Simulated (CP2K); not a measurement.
**USVWN5/def2-TZVP run of CH4N (methyl amino radical)**

What is the vertical doublet–quartet gap of CH4N (methyl amino radical) at USVWN5/def2-TZVP? 

The results are computed with CP2K 2026.2.

1 further run of the same task is left out (set aside as unsound or not needed).

## 1. The molecule

CH4N has 6 atoms, charge 0, and is taken as a doublet. As SMILES, `C[NH]`. Geometry: relaxed at PBE0-D4/def2-TZVP.

Bond lengths: C1–N2 1.430 Å, C1–H3 1.101 Å, C1–H4 1.091 Å, C1–H5 1.101 Å, N2–H6 1.025 Å. Angles: C1–N2–H6 106.9°, N2–C1–H3 111.4°, N2–C1–H4 110.8°, N2–C1–H5 111.7°, H3–C1–H4 108.5°, H3–C1–H5 105.6°, H4–C1–H5 108.6°.

## 2. The energy at USVWN5/def2-TZVP

mol.inp

```
&GLOBAL
 PROJECT_NAME mol
 RUN_TYPE ENERGY
 PRINT_LEVEL MEDIUM
&END GLOBAL

&FORCE_EVAL
 METHOD QS
 &DFT
  BASIS_SET_FILE_NAME ./def2_tzvp.basis
  POTENTIAL_FILE_NAME POTENTIAL
  MULTIPLICITY 2
  UKS T
  ! Quickstep
  &QS
   METHOD GAPW
   EPS_DEFAULT 1.0E-10
  &END QS
  ! plane-wave cutoff in Ry
  &MGRID
   CUTOFF 280
   REL_CUTOFF 50
   NGRIDS 4
  &END MGRID
  ! isolated system
  &POISSON
   PERIODIC NONE
   POISSON_SOLVER MULTIPOLE
  &END POISSON
  ! SCF settings
  &SCF
   SCF_GUESS ATOMIC
   EPS_SCF 1.0E-06
   MAX_SCF 40
   &OT
    MINIMIZER DIIS
    PRECONDITIONER FULL_ALL
   &END OT
   &OUTER_SCF
    EPS_SCF 1.0E-06
    MAX_SCF 10
   &END OUTER_SCF
  &END SCF
  ! functional
  &XC
   &XC_FUNCTIONAL
    &LDA_X
    &END LDA_X
    &LDA_C_VWN
    &END LDA_C_VWN
   &END XC_FUNCTIONAL
  &END XC
  ! extra output
  &PRINT
   &MOMENTS
    PERIODIC F
    REFERENCE COM
    MAX_MOMENT 1
   &END MOMENTS
   &MO_CUBES
    NLUMO 3
    NHOMO -1
    WRITE_CUBE F
   &END MO_CUBES
   &LOWDIN ON
   &END LOWDIN
   &HIRSHFELD OFF
   &END HIRSHFELD
  &END PRINT
 &END DFT
 &SUBSYS
  &CELL
   ABC 8.7 9.4 9.1
   PERIODIC NONE
  &END CELL
  &COORD
   C      4.148900     4.389800     4.367350
   N      3.932800     5.086200     5.597050
   H      3.949700     5.036600     3.498650
   H      3.504100     3.511800     4.300950
   H      5.195900     4.066000     4.262450
   H      4.570600     5.888200     5.601350
  &END COORD
  &KIND C
   BASIS_SET def2-TZVP
   POTENTIAL ALL
   LEBEDEV_GRID 194
   RADIAL_GRID 100
  &END KIND
  &KIND N
   BASIS_SET def2-TZVP
   POTENTIAL ALL
   LEBEDEV_GRID 194
   RADIAL_GRID 100
  &END KIND
  &KIND H
   BASIS_SET def2-TZVP
   POTENTIAL ALL
   LEBEDEV_GRID 194
   RADIAL_GRID 100
  &END KIND
 &END SUBSYS
&END FORCE_EVAL
```

Command:

```console
$ OMP_NUM_THREADS=1 cp2k.psmp -i mol.inp > mol.out 2>&1
```

The log of the run:

```text
CP2K| version string:                                       CP2K version 2026.2
[...]
 GLOBAL| Method name                                                        CP2K
[...]
 GLOBAL| Run type                                                         ENERGY
[...]
 DFT| Spin unrestricted (spin-polarized) Kohn-Sham calculation               UKS
 DFT| Multiplicity                                                             2
[...]
 DFT| Charge                                                                   0
[...]
 FUNCTIONAL| LDA_X:
[...]
 FUNCTIONAL| LDA_C_VWN:
[...]
 QS| Method:                                                                GAPW
[...]
 QS| Density cutoff [a.u.]:                                                140.0
[...]
 QS| Relative density cutoff [a.u.]:                                        25.0
[...]
                             - Atoms:                                          6
[...]
                             - Spherical basis functions:                     86
[...]
 Number of electrons:                                                          9
[...]
     1 OT DIIS     0.15E+00    0.9     0.18403943       -84.2004244315 -8.42E+01
[...]
    11 OT DIIS     0.15E+00    0.9     0.00000064       -94.3765773858 -2.90E-10
  *** SCF run converged in    11 steps ***
[...]
  Overlap energy of the core charge distribution:               0.00000233433650
  Self energy of the core charge distribution:                -82.55421919771338
  Core Hamiltonian energy:                                    -12.70264812244028
  Hartree energy:                                              30.40361688246209
  Exchange-correlation energy:                                 -5.70048719941890
[...]
                     Mulliken Population Analysis
 #  Atom  Element  Kind  Atomic population (alpha,beta) Net charge  Spin moment
       1     C        1         3.188046     3.209221    -0.397267    -0.021175
       2     N        2         4.120256     3.197849    -0.318105     0.922406
       3     H        3         0.448270     0.384359     0.167372     0.063911
       4     H        3         0.415632     0.417990     0.166378    -0.002358
       5     H        3         0.448123     0.386282     0.165595     0.061842
       6     H        3         0.379674     0.404299     0.216027    -0.024626
 # Total charge and spin        9.000000     8.000000    -0.000000     1.000000
[...]
  Dipole moment [Debye]
    X=  0.1290189E+01 Y=  0.2693177E+00 Z= -0.1720737E+01  Total=      2.1674995
[...]
 WARNING : did not converge in ot_eigensolver
 number of iterations          299  exceeded maximum
 current gradient / target gradient   1.1692226863196933E-003  /    1.0000000000000001E-005
[...]
 WARNING : did not converge in ot_eigensolver
 number of iterations          299  exceeded maximum
 current gradient / target gradient   1.0378569636657876E-003  /    1.0000000000000001E-005
[...]
 HOMO - LUMO gap [eV] :    1.892075
 ENERGY| Total FORCE_EVAL ( QS ) energy [hartree]            -94.376577385843547
[...]
```

It took 55 s on 1 thread of AMD EPYC 7R43 (Zen 3), shared host; peak memory 0.51 GiB.

## 3. The quartet, same level

job.inp

```
&FORCE_EVAL
    METHOD QUICKSTEP
    &DFT
        BASIS_SET_FILE_NAME ./def2_tzvp.basis
        POTENTIAL_FILE_NAME POTENTIAL
        MULTIPLICITY 4
        SPIN_POLARIZED T
        # Quickstep
        &QS
            METHOD GAPW
            EPS_DEFAULT 1.0E-10
        &END QS
        # plane-wave cutoff in Ry
        &MGRID
            CUTOFF 280
            REL_CUTOFF 50
            NGRIDS 4
        &END MGRID
        # cluster boundary conditions
        &POISSON
            PERIODIC NONE
            POISSON_SOLVER MULTIPOLE
        &END POISSON
        &SCF
            SCF_GUESS ATOMIC
            EPS_SCF 1.0E-06
            MAX_SCF 50
            &OT
                MINIMIZER DIIS
                PRECONDITIONER FULL_ALL
            &END OT
            &OUTER_SCF
                EPS_SCF 1.0E-06
                MAX_SCF 5
            &END OUTER_SCF
        &END SCF
        &XC
            &XC_FUNCTIONAL
                &LDA_X
                &END LDA_X
                &LDA_C_VWN
                &END LDA_C_VWN
            &END XC_FUNCTIONAL
        &END XC
        &PRINT
            &MOMENTS
                PERIODIC F
                REFERENCE COM
                MAX_MOMENT 1
            &END MOMENTS
            &MO_CUBES
                NLUMO 3
                NHOMO -1
                WRITE_CUBE F
            &END MO_CUBES
            &LOWDIN ON
            &END LOWDIN
            &HIRSHFELD OFF
            &END HIRSHFELD
            &MO_MOLDEN ON
                NDIGITS 8
                NLUMO 3
            &END MO_MOLDEN
        &END PRINT
    &END DFT
    # structure
    &SUBSYS
        # vacuum box
        &CELL
            ABC 8.7 9.4 9.1
            PERIODIC NONE
        &END CELL
        &COORD
            C      4.148900     4.389800     4.367350
            N      3.932800     5.086200     5.597050
            H      3.949700     5.036600     3.498650
            H      3.504100     3.511800     4.300950
            H      5.195900     4.066000     4.262450
            H      4.570600     5.888200     5.601350
        &END COORD
        &KIND C
            BASIS_SET def2-TZVP
            POTENTIAL ALL
            LEBEDEV_GRID 194
            RADIAL_GRID 100
        &END KIND
        &KIND N
            BASIS_SET def2-TZVP
            POTENTIAL ALL
            LEBEDEV_GRID 194
            RADIAL_GRID 100
        &END KIND
        &KIND H
            BASIS_SET def2-TZVP
            POTENTIAL ALL
            LEBEDEV_GRID 194
            RADIAL_GRID 100
        &END KIND
    &END SUBSYS
&END FORCE_EVAL

&GLOBAL
    PROJECT_NAME job
    RUN_TYPE ENERGY
    PRINT_LEVEL MEDIUM
&END GLOBAL
```

Command:

```console
$ OMP_NUM_THREADS=1 cp2k.psmp -i job.inp > job.out 2>&1
```

The log of the run:

```text
CP2K| version string:                                       CP2K version 2026.2
[...]
 GLOBAL| Method name                                                        CP2K
[...]
 GLOBAL| Run type                                                         ENERGY
[...]
 DFT| Spin unrestricted (spin-polarized) Kohn-Sham calculation               UKS
 DFT| Multiplicity                                                             4
[...]
 DFT| Charge                                                                   0
[...]
 FUNCTIONAL| LDA_X:
[...]
 FUNCTIONAL| LDA_C_VWN:
[...]
 QS| Method:                                                                GAPW
[...]
 QS| Density cutoff [a.u.]:                                                140.0
[...]
 QS| Relative density cutoff [a.u.]:                                        25.0
[...]
                             - Atoms:                                          6
[...]
                             - Spherical basis functions:                     86
[...]
 Number of electrons:                                                         10
[...]
     1 OT DIIS     0.15E+00    0.9     0.15027938       -86.7981271897 -8.68E+01
[...]
    12 OT DIIS     0.15E+00    0.9     0.00000057       -94.1264664879 -1.35E-09
  *** SCF run converged in    12 steps ***
[...]
  Overlap energy of the core charge distribution:               0.00000233433650
  Self energy of the core charge distribution:                -82.55421919771338
  Core Hamiltonian energy:                                    -12.80179978458160
  Hartree energy:                                              30.62536394399699
  Exchange-correlation energy:                                 -5.57622522422357
[...]
 WARNING : did not converge in ot_eigensolver
 number of iterations          299  exceeded maximum
 current gradient / target gradient   1.1304596844185916E-003  /    1.0000000000000001E-005
[...]
 WARNING : did not converge in ot_eigensolver
 number of iterations          299  exceeded maximum
 current gradient / target gradient   5.5792549185177624E-004  /    1.0000000000000001E-005
[...]
                     Mulliken Population Analysis
 #  Atom  Element  Kind  Atomic population (alpha,beta) Net charge  Spin moment
       1     C        1         2.897516     3.097224     0.005260    -0.199707
       2     N        2         3.923757     2.647084     0.429159     1.276673
       3     H        3         0.731891     0.315180    -0.047071     0.416712
       4     H        3         0.586182     0.349367     0.064451     0.236814
       5     H        3         0.736406     0.314263    -0.050668     0.422143
       6     H        3         1.124248     0.276882    -0.401130     0.847366
 # Total charge and spin       10.000000     7.000000    -0.000000     3.000000
[...]
  Dipole moment [Debye]
    X= -0.1415606E+01 Y= -0.2425399E+01 Z= -0.8384780E+00  Total=      2.9307929
[...]
 WARNING : did not converge in ot_eigensolver
 number of iterations          299  exceeded maximum
 current gradient / target gradient   1.1304596711784951E-003  /    1.0000000000000001E-005
[...]
 WARNING : did not converge in ot_eigensolver
 number of iterations          299  exceeded maximum
 current gradient / target gradient   5.5792549152268271E-004  /    1.0000000000000001E-005
[...]
 HOMO - LUMO gap [eV] :    3.193933
 ENERGY| Total FORCE_EVAL ( QS ) energy [hartree]            -94.126466487904423
[...]
```

Run time: 69 s. Hardware: 1 thread of AMD EPYC 7R43 (Zen 3), shared host; peak memory 0.51 GiB.

## 4. Summary of results

Level: USVWN5/def2-TZVP.

| quantity | value |
| --- | --- |
| doublet: total energy | -94.37658 Eh |
| doublet: dipole moment | 2.17 D |
| doublet: HOMO energy (highest over α and β) | -6.00 eV |
| doublet: LUMO energy (lowest over α and β) | -4.21 eV |
| doublet: ⟨S²⟩ | 0.752 |
| quartet: total energy | -94.12647 Eh |
| quartet: dipole moment | 2.93 D |
| quartet: HOMO energy (highest over α and β) | -0.95 eV |
| quartet: ⟨S²⟩ | 3.754 |
| vertical energy of the quartet above the doublet | 6.806 eV |

What this shows: At this shape the quartet lies 6.81 eV (657 kJ/mol) above the doublet.
